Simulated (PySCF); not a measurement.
# CCSD(T)/def2-TZVPPD run of AlH (SMILES [AlH])

What is the vertical ionisation energy of AlH at CCSD(T)/def2-TZVPPD? The job is set up through a Python script.

The results are computed with PySCF 2.14.0.

5 further runs of the same task are left out: 1 that didn't finish, 4 set aside as unsound or not needed. Runs told in other sessions of the task aren't counted.

### 1 Starting point

AlH has 2 atoms, charge 0, and is taken as a singlet. SMILES: `[AlH]`. The shape comes from GFN2-xTB, which is rough for such elements, and wasn't checked as a minimum.

Bond lengths: Al1–H2 1.613 Å.

### 2 A single-point energy at CCSD(T)/def2-TZVPPD

Input file mol.xyz:

```xyz
2
AlH
Al     0.000000     0.000000     0.000000
H      0.000000     0.000000     1.613470
```

Input file input.py:

```python
from pyscf import gto, cc

system = gto.M(
    atom='mol.xyz',
    max_memory=1860,
    charge=0,
    verbose=4,
    basis='def2-tzvppd',
)

mf = system.RHF()
mf.conv_tol = 1e-10
mf.kernel()
if not mf.converged:
    mf = mf.newton().run(mf.mo_coeff, mf.mo_occ)

mycc = cc.CCSD(mf, frozen=5)
mycc.kernel()
e_t = mycc.ccsd_t()
etot = mycc.e_tot + e_t
print('E = %.10f Eh' % etot)
```

Command:

```sh
OMP_NUM_THREADS=1 python input.py
```

What it wrote:

```text
PySCF version 2.14.0

[INPUT] num. atoms = 2
[INPUT] num. electrons = 14
[INPUT] charge = 0
[INPUT] spin (= nelec alpha-beta = 2S) = 0
[INPUT] symmetry False subgroup None
[INPUT] Mole.unit = angstrom
[INPUT] Symbol           X                Y                Z      unit          X                Y                Z       unit  Magmom
[INPUT]  1 Al     0.000000000000   0.000000000000   0.000000000000 AA    0.000000000000   0.000000000000   0.000000000000 Bohr   0.0
[INPUT]  2 H      0.000000000000   0.000000000000   1.613470000000 AA    0.000000000000   0.000000000000   3.049016410202 Bohr   0.0

nuclear repulsion = 4.26367006635388
number of shells = 23
number of NR pGTOs = 88
number of NR cGTOs = 65
basis = def2-tzvppd
ecp = {}

******** <class 'pyscf.scf.hf.RHF'> ********
method = RHF
initial guess = minao
damping factor = 0
level_shift factor = 0
DIIS = <class 'pyscf.scf.diis.CDIIS'>
diis_start_cycle = 1
diis_space = 8
diis_damp = 0
SCF conv_tol = 1e-10
SCF conv_tol_grad = None
SCF max_cycles = 50
direct_scf = True
direct_scf_tol = 1e-13
Set gradient conv threshold to 1e-05
Initial guess from minao.
init E= -242.234554483853
  HOMO = -0.170643578697762  LUMO = 0.00445201700036273  gap/eV = 4.76459
cycle= 1 E= -242.447702552443  delta_E= -0.213  |g|= 0.13  |ddm|= 0.823
  HOMO = -0.291486919078343  LUMO = 0.0231305323208644  gap/eV = 8.56118
cycle= 2 E= -242.456964002056  delta_E= -0.00926  |g|= 0.0367  |ddm|= 0.212
  HOMO = -0.287862851005604  LUMO = 0.0302903972745427  gap/eV = 8.65739
cycle= 3 E= -242.457676038746  delta_E= -0.000712  |g|= 0.0113  |ddm|= 0.0785
  HOMO = -0.287624910842062  LUMO = 0.0310482084079207  gap/eV = 8.67154
cycle= 4 E= -242.457755717192  delta_E= -7.97e-05  |g|= 0.00213  |ddm|= 0.0293
  HOMO = -0.287744206907155  LUMO = 0.0308070754796383  gap/eV = 8.66822
cycle= 5 E= -242.457760878436  delta_E= -5.16e-06  |g|= 0.0004  |ddm|= 0.00921
  HOMO = -0.287767279957103  LUMO = 0.0307450523998052  gap/eV = 8.66716
cycle= 6 E= -242.457761144812  delta_E= -2.66e-07  |g|= 9.92e-05  |ddm|= 0.00256
  HOMO = -0.28776458972596  LUMO = 0.0307376102158887  gap/eV = 8.66689
cycle= 7 E= -242.457761158563  delta_E= -1.38e-08  |g|= 2.06e-05  |ddm|= 0.000745
  HOMO = -0.287763158681654  LUMO = 0.0307368005955649  gap/eV = 8.66683
cycle= 8 E= -242.457761158977  delta_E= -4.14e-10  |g|= 1.94e-06  |ddm|= 0.000156
  HOMO = -0.287763414427982  LUMO = 0.0307364984972804  gap/eV = 8.66682
cycle= 9 E= -242.457761158979  delta_E= -1.99e-12  |g|= 2.66e-07  |ddm|= 9.63e-06
  HOMO = -0.287763429454113  LUMO = 0.0307364760532005  gap/eV = 8.66682
Extra cycle  E= -242.45776115898  delta_E= -2.27e-13  |g|= 8.38e-08  |ddm|= 1.23e-06
converged SCF energy = -242.45776115898

******** <class 'pyscf.cc.ccsd.CCSD'> ********
CC2 = 0
CCSD nocc = 2, nmo = 60
frozen orbitals 5
max_cycle = 50
direct = 0
conv_tol = 1e-07
conv_tol_normt = 1e-05
diis_space = 6
diis_start_cycle = 0
diis_start_energy_diff = 1e+09
Init t2, MP2 energy = -242.52008355347  E_corr(MP2) -0.0623223944899961
Init E_corr(CCSD) = -0.0623223944900014
cycle = 1  E_corr(CCSD) = -0.0749969403311154  dE = -0.0126745458  norm(t1,t2) = 0.0506442
cycle = 2  E_corr(CCSD) = -0.0792472339471729  dE = -0.00425029362  norm(t1,t2) = 0.0245957
cycle = 3  E_corr(CCSD) = -0.0827447977782847  dE = -0.00349756383  norm(t1,t2) = 0.0134089
cycle = 4  E_corr(CCSD) = -0.0825977009134148  dE = 0.000147096865  norm(t1,t2) = 0.00236673
cycle = 5  E_corr(CCSD) = -0.0825601634990544  dE = 3.75374144e-05  norm(t1,t2) = 0.000588317
cycle = 6  E_corr(CCSD) = -0.0825659146749704  dE = -5.75117592e-06  norm(t1,t2) = 0.00023002
cycle = 7  E_corr(CCSD) = -0.0825626285337984  dE = 3.28614117e-06  norm(t1,t2) = 6.39698e-05
cycle = 8  E_corr(CCSD) = -0.0825637062164884  dE = -1.07768269e-06  norm(t1,t2) = 1.98831e-05
cycle = 9  E_corr(CCSD) = -0.0825637149854225  dE = -8.76893413e-09  norm(t1,t2) = 5.56659e-06
CCSD converged
E(CCSD) = -242.5403248739651  E_corr = -0.08256371498542253
CCSD(T) correction = -0.00143364163811418
E = -242.5417585156 Eh
```

It took 2 s on 1 thread of Arm Neoverse V2, shared host; peak memory 0.21 GiB.

### 3 The doublet cation at the same level

Input file calc.py:

```python
from pyscf import gto, scf, cc

mol = gto.Mole()
mol.atom = '''
Al     0.000000     0.000000     0.000000
H      0.000000     0.000000     3.049016
'''
mol.basis = 'def2-tzvppd'
mol.unit = 'bohr'
mol.charge = 1
mol.max_memory = 1860
mol.spin = 1
mol.verbose = 3
mol.build()

mf = scf.UHF(mol)
mf.conv_tol = 1e-10
mf.kernel()
if not mf.converged:
    mf = mf.newton().run(mf.mo_coeff, mf.mo_occ)

mycc = cc.CCSD(mf, frozen=5)
mycc.kernel()
e_t = mycc.ccsd_t()
etot = mycc.e_tot + e_t
print('E(%s) = %.9f' % ('CCSD(T)', etot))
```

Command:

```sh
OMP_NUM_THREADS=1 python calc.py
```

What it wrote:

```text
converged SCF energy = -242.192272628166  <S^2> = 0.77798173  2S+1 = 2.0277887
E(UCCSD) = -242.2381065942869  E_corr = -0.04583396612042787
UCCSD(T) correction = -0.000601607414567476
E(CCSD(T)) = -242.238708202
```

Wall time 5.1 s (1 thread of Arm Neoverse V2, shared host); peak memory 0.72 GiB.

### 4 What came out

Level: CCSD(T)/def2-TZVPPD, 5 core orbitals frozen.

```
                                                                  quantity          value
                                                 singlet AlH: total energy  -242.54176 Eh
                         singlet AlH: dipole moment (Hartree–Fock density)         0.24 D
                          singlet AlH: HOMO energy (Hartree–Fock orbitals)       -7.83 eV
                          singlet AlH: LUMO energy (Hartree–Fock orbitals)        0.84 eV
                        singlet AlH: HOMO–LUMO gap (Hartree–Fock orbitals)        8.67 eV
                  singlet AlH: correlation energy (5 core orbitals frozen)      -84.0 mEh
                                               singlet AlH: (T) correction      -1.43 mEh
                                                singlet AlH: T1 diagnostic          0.014
                                              doublet cation: total energy  -242.23871 Eh
doublet cation: HOMO energy (Hartree–Fock orbitals) (highest over α and β)      -16.91 eV
 doublet cation: LUMO energy (Hartree–Fock orbitals) (lowest over α and β)       -6.72 eV
               doublet cation: correlation energy (5 core orbitals frozen)      -46.4 mEh
                                            doublet cation: (T) correction      -0.60 mEh
                         doublet cation: ⟨S²⟩ of the reference determinant          0.778
                                             doublet cation: T1 diagnostic          0.022
                        vertical ionisation energy (to the doublet cation)       8.246 eV
```

What this shows: Removing an electron at fixed nuclei costs 8.25 eV (190 kcal/mol). The triples (singlet AlH) make up 1.7 % of the correlation energy. The triples (doublet cation) make up 1.3 % of the correlation energy.
